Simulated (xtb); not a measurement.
# C4H6Cl− (SMILES [CH2-]/C(C)=C\Cl) at GFN1-xTB, part 2 of 2

xtb 6.7.1.

## (3) Doublet neutral C4H6Cl, same level

geom.xyz

```xyz
11

C     -0.267520     1.420670     0.233250
C     -0.134690     0.098650    -0.044250
C      1.048050    -0.641110     0.554210
C     -1.058850    -0.757050    -0.669610
Cl    -2.306210     0.031600    -1.687720
H     -1.088740     2.006490    -0.146450
H      0.434590     1.941830     0.871340
H      0.728000    -1.270330     1.388660
H      1.521590    -1.291400    -0.185370
H      1.794250     0.062900     0.923340
H     -0.670470    -1.602260    -1.237420
```

Command:

```bash
$ xtb geom.xyz --json --gfn1 --grad --uhf 1 | tee run.log
```

Log:

```text
* xtb version 6.7.1
   ID    Z sym.   atoms
    1    6 C      1-4
    2   17 Cl     5
    3    1 H      6-11

           -------------------------------------------------
          |                Calculation Setup                |
           -------------------------------------------------

          program call               : xtb geom.xyz --json --gfn1 --grad --uhf 1
          coordinate file            : geom.xyz
          omp threads                :                     1

########################################################################
[WARNING] Please study the warnings concerning your input carefully
-1- prog_main_parseArguments: The use of '--gfn1' is discouraged, please use '--gfn 1' next time
########################################################################

           -------------------------------------------------
          |                 G F N 1 - x T B                 |
           -------------------------------------------------

      * Hamiltonian:
        H0-scaling (s, p, d)           1.850000    2.250000    2.000000
        zeta-weighting                 0.000000
      * Dispersion:
        s8                             2.400000
        a1                             0.630000
        a2                             5.000000
        s9                             0.000000
      * Repulsion:
        kExp                           1.500000
        rExp                           1.000000
      * Coulomb:
        alpha                          2.000000
        third order                    atomic
        anisotropic                    false
      * Halogen bond correction:
        rad-scale                      1.300000
        damping                        0.440000

          ...................................................
          :                      SETUP                      :
          :.................................................:
          :  # basis functions                  38          :
          :  # atomic orbitals                  37          :
          :  # shells                           23          :
          :  # electrons                        29          :
          :  # halogen bonds                     0          :
          :  max. iterations                   250          :
          :  Hamiltonian                  GFN1-xTB          :
          :  restarted?                      false          :
          :  GBSA solvation                  false          :
          :  PC potential                    false          :
          :  electronic temp.          300.0000000     K    :
          :  accuracy                    1.0000000          :
          :  -> integral cutoff          0.2500000E+02      :
          :  -> integral neglect         0.1000000E-07      :
          :  -> SCF convergence          0.1000000E-05 Eh   :
          :  -> wf. convergence          0.2000000E-04 e    :
          :  Broyden damping             0.4000000          :
          :  net charge                          0          :
          :  unpaired electrons                  1          :
          ...................................................

 iter      E             dE          RMSdq      gap      omega  full diag
   1    -16.0121464 -0.160121E+02  0.809E+00    3.93       0.0  T
   2    -16.0342123 -0.220659E-01  0.492E+00    3.82       1.0  T
   3    -16.0255731  0.863924E-02  0.123E+00    3.79       1.0  T
   4    -16.0366200 -0.110469E-01  0.205E-01    3.87       1.0  T
   5    -16.0368906 -0.270576E-03  0.693E-02    3.83       1.0  T
   6    -16.0369175 -0.269636E-04  0.141E-02    3.84       2.1  T
   7    -16.0369181 -0.550791E-06  0.165E-03    3.84      18.3  T
   8    -16.0369181 -0.112269E-07  0.350E-04    3.84      86.1  T
   9    -16.0369181 -0.500272E-09  0.930E-05    3.84     324.3  T
  10    -16.0369181 -0.134328E-10  0.223E-05    3.84    1354.6  T

   *** convergence criteria satisfied after 10 iterations ***

         #    Occupation            Energy/Eh            Energy/eV
      -------------------------------------------------------------
         1        2.0000           -0.9023085             -24.5531
       ...           ...                  ...                  ...
         9        2.0000           -0.5137256             -13.9792
        10        2.0000           -0.5073777             -13.8064
        11        2.0000           -0.4891634             -13.3108
        12        2.0000           -0.4838169             -13.1653
        13        2.0000           -0.4545112             -12.3679
        14        2.0000           -0.4459606             -12.1352
        15        1.0000           -0.3704483             -10.0804 (HOMO)
        16                         -0.2294939              -6.2448 (LUMO)
        17                         -0.1927815              -5.2459
        18                         -0.1341350              -3.6500
        19                         -0.1144623              -3.1147
        20                         -0.0942108              -2.5636
       ...                                ...                  ...
        37                          0.5519055              15.0181
      -------------------------------------------------------------
                  HL-Gap            0.1409543 Eh            3.8356 eV
             Fermi-level           -0.3540878 Eh           -9.6352 eV

 SCC (total)                   0 d,  0 h,  0 min,  0.011 sec
 SCC setup                      ...        0 min,  0.000 sec (  1.210%)
 Dispersion                     ...        0 min,  0.000 sec (  0.422%)
 classical contributions        ...        0 min,  0.000 sec (  0.185%)
 integral evaluation            ...        0 min,  0.002 sec ( 22.171%)
 iterations                     ...        0 min,  0.003 sec ( 26.073%)
 molecular gradient             ...        0 min,  0.005 sec ( 48.019%)
 printout                       ...        0 min,  0.000 sec (  1.796%)

         :::::::::::::::::::::::::::::::::::::::::::::::::::::
         ::                     SUMMARY                     ::
         :::::::::::::::::::::::::::::::::::::::::::::::::::::
         :: total energy             -15.852777119502 Eh    ::
         :: gradient norm              0.066959908697 Eh/a0 ::
         :: HOMO-LUMO gap              3.835562326544 eV    ::
         ::.................................................::
         :: SCC energy               -16.036918082361 Eh    ::
         :: -> electrostatic           0.001808488206 Eh    ::
         :: repulsion energy           0.188103603727 Eh    ::
         :: dispersion energy         -0.003962640868 Eh    ::
         :: halogen bond corr.         0.000000000000 Eh    ::
         :: add. restraining           0.000000000000 Eh    ::
         :: total charge               0.000000000000 e     ::
         :::::::::::::::::::::::::::::::::::::::::::::::::::::

           -------------------------------------------------
          |                Property Printout                |
           -------------------------------------------------

    * Orbital Energies and Occupations

         #    Occupation            Energy/Eh            Energy/eV
      -------------------------------------------------------------
         1        2.0000           -0.9023085             -24.5531
       ...           ...                  ...                  ...
         3        2.0000           -0.6384363             -17.3727
         4        2.0000           -0.6347037             -17.2712
         5        2.0000           -0.5844728             -15.9043
         6        2.0000           -0.5611242             -15.2690
         7        2.0000           -0.5481857             -14.9169
         8        2.0000           -0.5422935             -14.7566
         9        2.0000           -0.5137256             -13.9792
        10        2.0000           -0.5073777             -13.8064
        11        2.0000           -0.4891634             -13.3108
        12        2.0000           -0.4838169             -13.1653
        13        2.0000           -0.4545112             -12.3679
        14        2.0000           -0.4459606             -12.1352
        15        1.0000           -0.3704483             -10.0804 (HOMO)
        16                         -0.2294939              -6.2448 (LUMO)
        17                         -0.1927815              -5.2459
        18                         -0.1341350              -3.6500
        19                         -0.1144623              -3.1147
        20                         -0.0942108              -2.5636
        21                         -0.0738426              -2.0094
        22                         -0.0670805              -1.8254
        23                         -0.0467370              -1.2718
        24                         -0.0345559              -0.9403
        25                         -0.0309015              -0.8409
        26                         -0.0286668              -0.7801
       ...                                ...                  ...
        37                          0.5519055              15.0181
      -------------------------------------------------------------
                  HL-Gap            0.1409543 Eh            3.8356 eV
             Fermi-level           -0.3540878 Eh           -9.6352 eV

  Mulliken/CM5 charges         n(s)   n(p)   n(d)
     1C    -0.08013 -0.18001   1.055  3.026  0.000
     2C     0.02208  0.00126   1.084  2.894  0.000
     3C    -0.09050 -0.23518   1.011  3.080  0.000
     4C     0.02665 -0.02400   1.126  2.847  0.000
     5Cl   -0.10614 -0.11122   1.955  5.154 -0.003
     6H     0.03906  0.09403   0.961  0.000  0.000
     7H     0.03633  0.08973   0.964  0.000  0.000
     8H     0.04010  0.09199   0.960  0.000  0.000
     9H     0.03672  0.08868   0.963  0.000  0.000
    10H     0.03745  0.09002   0.963  0.000  0.000
    11H     0.03837  0.09468   0.962  0.000  0.000

Wiberg/Mayer (AO) data.
largest (>0.10) Wiberg bond orders for each atom

 ---------------------------------------------------------------------------
     #   Z sym  total        # sym  WBO       # sym  WBO       # sym  WBO
 ---------------------------------------------------------------------------
     1   6 C    3.865 --     2 C    1.615     7 H    0.981     6 H    0.978
                             4 C    0.186
     2   6 C    3.986 --     1 C    1.615     4 C    1.346     3 C    1.001
     3   6 C    3.997 --     2 C    1.001    10 H    0.985     9 H    0.980
                             8 H    0.976
     4   6 C    3.618 --     2 C    1.346     5 Cl   1.066    11 H    0.983
                             1 C    0.186
     5  17 Cl   1.194 --     4 C    1.066
     6   1 H    1.013 --     1 C    0.978
     7   1 H    1.005 --     1 C    0.981
     8   1 H    1.006 --     3 C    0.976
     9   1 H    1.005 --     3 C    0.980
    10   1 H    1.004 --     3 C    0.985
    11   1 H    1.016 --     4 C    0.983
 ---------------------------------------------------------------------------

Topologies differ in total number of bonds
Writing topology from bond orders to xtbtopo.mol

 dipole moment from electron density (au)
     X       Y       Z
   0.6151  -0.1741   0.2415  total (Debye):    1.737

           -------------------------------------------------
          | TOTAL ENERGY              -15.852777119502 Eh   |
          | GRADIENT NORM               0.066959908697 Eh/α |
          | HOMO-LUMO GAP               3.835562326544 eV   |
           -------------------------------------------------

------------------------------------------------------------------------
------------------------------------------------------------------------
 total:
 * wall-time:     0 d,  0 h,  0 min,  0.020 sec
 *  cpu-time:     0 d,  0 h,  0 min,  0.020 sec
 * ratio c/w:     0.999 speedup
 SCF:
 * wall-time:     0 d,  0 h,  0 min,  0.011 sec
 *  cpu-time:     0 d,  0 h,  0 min,  0.011 sec
 * ratio c/w:     0.999 speedup
```

Standard error:

```text
normal termination of xtb
```

Wall time 0.042 s (1 thread of Intel Xeon Platinum 8488C (Sapphire Rapids), shared host).

## (4) Outcome

What follows sums up all 2 parts.

Level: GFN1-xTB.

```
                                           quantity          value
                      singlet C4H6Cl−: total energy   -16.10295 Eh
                       singlet C4H6Cl−: HOMO energy       -3.50 eV
                       singlet C4H6Cl−: LUMO energy        0.10 eV
                     singlet C4H6Cl−: HOMO–LUMO gap        3.60 eV
                 singlet C4H6Cl−: dispersion energy  -10.40 kJ/mol
          singlet C4H6Cl−: largest force on an atom     0.602 eV/Å
               doublet neutral C4H6Cl: total energy   -15.85278 Eh
              doublet neutral C4H6Cl: dipole moment         1.74 D
doublet neutral C4H6Cl: HOMO energy (partly filled)      -10.08 eV
                doublet neutral C4H6Cl: LUMO energy       -6.24 eV
          doublet neutral C4H6Cl: dispersion energy  -10.40 kJ/mol
   doublet neutral C4H6Cl: largest force on an atom     2.809 eV/Å
vertical detachment energy (to the doublet neutral)       6.807 eV
```

**Reading.** Removing an electron at fixed nuclei costs 6.81 eV (657 kJ/mol). The largest force (singlet C4H6Cl−) is 0.60 eV/Å: the shape isn't a stationary point for this species at this level. xTB total energies overstate such differences by several eV unless an empirical shift is taken off; none is applied here. Mulliken charges (singlet C4H6Cl−) run from -0.39 on Cl5 to +0.03 on C2. Mulliken charges (doublet neutral C4H6Cl) run from -0.11 on Cl5 to +0.04 on H8.
